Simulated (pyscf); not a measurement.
H₂N–Si(OH)(SiH₃)–SiH₃ (SMILES N[Si](O)([SiH3])[SiH3]) + SiH₃• (SMILES [SiH3]) → H₂N–Si•(SiH₃)–SiH₃ (SMILES N[Si]([SiH3])[SiH3]) + HO–SiH₃ (SMILES O[SiH3]) (substitution at O; doublet surface; O–Si broken, O–Si formed). Single points on ωB97X-D3(BJ)/def2-SVP structures (PySCF, gas phase). Energies in kcal/mol from the separated reactants.

```
level                      barrier  reaction energy
----------------------  ----------  ---------------
PBE/def2-TZVP                  9.6             -5.3
B3LYP-D3(BJ)/def2-TZVP  (withheld)       (withheld)
PBE0-D3(BJ)/def2-TZVP         10.3             -4.4
M06-2X/def2-TZVP              15.1             -3.4
ωB97M-D3(BJ)/def2-TZVP  (withheld)             -4.7
HF/def2-TZVP                  40.7             -3.4
```

### Question
What belongs in the gaps?

### Answer

- B3LYP-D3(BJ)/def2-TZVP, barrier: 12.5
- B3LYP-D3(BJ)/def2-TZVP, reaction energy: -5.2
- ωB97M-D3(BJ)/def2-TZVP, barrier: 15.0

The functionals in the table span 5.4 kcal/mol in this barrier, from PBE to M06-2X. On the product side the descent ends in a bound adduct (not fully relaxed), 8.3 kcal/mol under the separated species and 29.9 kcal/mol under the saddle at ωB97X-D3(BJ)/def2-TZVP. H₂N–Si•(SiH₃)–SiH₃ lies 20.7 kcal/mol over its isomer •H₂Si–N(SiH₃)–SiH₃ (electronic energy, ωB97M-D3(BJ)/def2-TZVP). This is the saddle that the search found; another between the same sides may lie lower. The angle at the attacked O is 111°.
